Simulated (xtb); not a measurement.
**C2H3NO (SMILES NC=C=O) at GFN1-xTB**

What is the vertical electron affinity of C2H3NO at GFN1-xTB? 

The results are computed with xtb 6.7.1.

10 further runs of the same task are left out: 10 set aside as unsound or not needed.

## Step 1: Starting point

C2H3NO: 7 atoms, total charge 0, spin state singlet. As SMILES, `NC=C=O`. Geometry: relaxed at GFN2-xTB. This is one conformer, not always the lowest.

Bond lengths: N1–C2 1.424 Å, C2–C3 1.298 Å, C3–O4 1.171 Å, N1–H5 1.013 Å, N1–H6 1.014 Å, C2–H7 1.079 Å. Angles: N1–C2–C3 126.1°, C2–C3–O4 177.8°, N1–C2–H7 115.4°, C3–C2–H7 118.4°, C2–N1–H5 111.2°, C2–N1–H6 111.2°, H5–N1–H6 109.4°.

## Step 2: Energy and gradient at GFN1-xTB

The input, struc.xyz:

```xyz
7

N     -0.55087     0.90814    -0.44583
C      0.39477     0.11192     0.26174
C      0.58618    -1.16316     0.11055
O      0.80076    -2.30508    -0.03898
H     -1.15881     0.33410    -1.01716
H     -1.11207     1.46360     0.19082
H      1.04004     0.65048     0.93887
```

The run is started by

```console
$ xtb struc.xyz --gfn 1 -u 0 --grad --parallel 1 | tee struc.out
```

The log of the run:

```text
* xtb version 6.7.1
[...]
          :  # basis functions                  22          :
[...]
          :  # electrons                        22          :
[...]
          :  Hamiltonian                  GFN1-xTB          :
[...]
          :  net charge                          0          :
          :  unpaired electrons                  0          :
[...]
   *** convergence criteria satisfied after 10 iterations ***
[...]
         ::                     SUMMARY                     ::
         :::::::::::::::::::::::::::::::::::::::::::::::::::::
         :: total energy             -13.691262526041 Eh    ::
         :: gradient norm              0.012173420573 Eh/a0 ::
         :: HOMO-LUMO gap              2.681762686020 eV    ::
         ::.................................................::
         :: SCC energy               -13.867187136334 Eh    ::
         :: -> electrostatic           0.049821947664 Eh    ::
         :: repulsion energy           0.177500915680 Eh    ::
         :: dispersion energy         -0.001576305386 Eh    ::
         :: halogen bond corr.         0.000000000000 Eh    ::
         :: add. restraining           0.000000000000 Eh    ::
         :: total charge              -0.000000000000 e     ::
         :::::::::::::::::::::::::::::::::::::::::::::::::::::
[...]
        11        2.0000           -0.3899858             -10.6121 (HOMO)
        12                         -0.2914328              -7.9303 (LUMO)
[...]
     #   Z sym  total        # sym  WBO       # sym  WBO       # sym  WBO
 ---------------------------------------------------------------------------
     1   7 N    3.027 --     2 C    1.003     5 H    0.948     6 H    0.941
     2   6 C    3.893 --     3 C    1.745     1 N    1.003     7 H    0.926
                             4 O    0.209
     3   6 C    3.800 --     4 O    1.924     2 C    1.745
     4   8 O    2.210 --     3 C    1.924     2 C    0.209
     5   1 H    0.962 --     1 N    0.948
     6   1 H    0.968 --     1 N    0.941
     7   1 H    0.999 --     2 C    0.926
 ---------------------------------------------------------------------------
[...]
          | TOTAL ENERGY              -13.691262526041 Eh   |
          | GRADIENT NORM               0.012173420573 Eh/α |
          | HOMO-LUMO GAP               2.681762686020 eV   |
           -------------------------------------------------
[...]
```

Standard error:

```text
normal termination of xtb
```

Run time: 0.035 s. Hardware: 1 thread of Intel Xeon Platinum 8488C (Sapphire Rapids), shared host.

## Step 3: The doublet anion at the same level

The input, in.coord:

```
$coord angs
    -0.5508700     0.9081400    -0.4458300  N
     0.3947700     0.1119200     0.2617400  C
     0.5861800    -1.1631600     0.1105500  C
     0.8007600    -2.3050800    -0.0389800  O
    -1.1588100     0.3341000    -1.0171600  H
    -1.1120700     1.4636000     0.1908200  H
     1.0400400     0.6504800     0.9388700  H
$end
```

The run is started by

```console
$ xtb in.coord -c -1 --uhf 1 --grad --json --gfn 1 > xtb.out 2> xtb.err
```

The log of the run:

```text
* xtb version 6.7.1
[...]
          :  # basis functions                  22          :
[...]
          :  # electrons                        23          :
[...]
          :  Hamiltonian                  GFN1-xTB          :
[...]
          :  net charge                         -1          :
          :  unpaired electrons                  1          :
[...]
   *** convergence criteria satisfied after 9 iterations ***
[...]
         ::                     SUMMARY                     ::
         :::::::::::::::::::::::::::::::::::::::::::::::::::::
         :: total energy             -13.824053046916 Eh    ::
         :: gradient norm              0.229388542742 Eh/a0 ::
         :: HOMO-LUMO gap              1.976508682111 eV    ::
         ::.................................................::
         :: SCC energy               -13.999977657209 Eh    ::
         :: -> electrostatic           0.195180818124 Eh    ::
         :: repulsion energy           0.177500915680 Eh    ::
         :: dispersion energy         -0.001576305386 Eh    ::
         :: halogen bond corr.         0.000000000000 Eh    ::
         :: add. restraining           0.000000000000 Eh    ::
         :: total charge              -1.000000000000 e     ::
         :::::::::::::::::::::::::::::::::::::::::::::::::::::
[...]
        12        1.0000            0.0224617               0.6112 (HOMO)
        13                          0.0950971               2.5877 (LUMO)
[...]
     #   Z sym  total        # sym  WBO       # sym  WBO       # sym  WBO
 ---------------------------------------------------------------------------
     1   7 N    2.958 --     6 H    0.972     5 H    0.966     2 C    0.919
     2   6 C    3.769 --     3 C    1.696     7 H    0.950     1 N    0.919
                             4 O    0.185
     3   6 C    3.544 --     2 C    1.696     4 O    1.647
     4   8 O    1.895 --     3 C    1.647     2 C    0.185
     5   1 H    1.068 --     1 N    0.966
     6   1 H    1.043 --     1 N    0.972
     7   1 H    1.019 --     2 C    0.950
 ---------------------------------------------------------------------------
[...]
          | TOTAL ENERGY              -13.824053046916 Eh   |
          | GRADIENT NORM               0.229388542742 Eh/α |
          | HOMO-LUMO GAP               1.976508682111 eV   |
           -------------------------------------------------
[...]
```

Standard error:

```text
normal termination of xtb
```

It took 0.031 s on 1 thread of Intel Xeon Platinum 8488C (Sapphire Rapids), shared host.

## Step 4: Outcome

At GFN1-xTB:

```
                                         quantity         value
                     singlet C2H3NO: total energy  -13.69126 Eh
                    singlet C2H3NO: dipole moment        3.09 D
                      singlet C2H3NO: HOMO energy     -10.61 eV
                      singlet C2H3NO: LUMO energy      -7.93 eV
                    singlet C2H3NO: HOMO–LUMO gap       2.68 eV
                singlet C2H3NO: dispersion energy  -4.14 kJ/mol
         singlet C2H3NO: largest force on an atom    0.385 eV/Å
                      doublet anion: total energy  -13.82405 Eh
       doublet anion: HOMO energy (partly filled)       0.61 eV
                       doublet anion: LUMO energy       2.59 eV
                 doublet anion: dispersion energy  -4.14 kJ/mol
          doublet anion: largest force on an atom    8.452 eV/Å
vertical electron affinity (to the doublet anion)      3.613 eV
```

What this shows: At fixed nuclei the extra electron is bound by 3.61 eV (83 kcal/mol). The largest force (singlet C2H3NO) is 0.38 eV/Å: the shape isn't a stationary point for this species at this level. A minimal valence basis can't be trusted even for the sign of an electron affinity. No empirical shift is applied, and without it xTB methods put this difference several eV too high. The HOMO (doublet anion) lies at positive energy, 0.61 eV: the electron is unbound at this level or held by a compact basis; values depend on the basis.
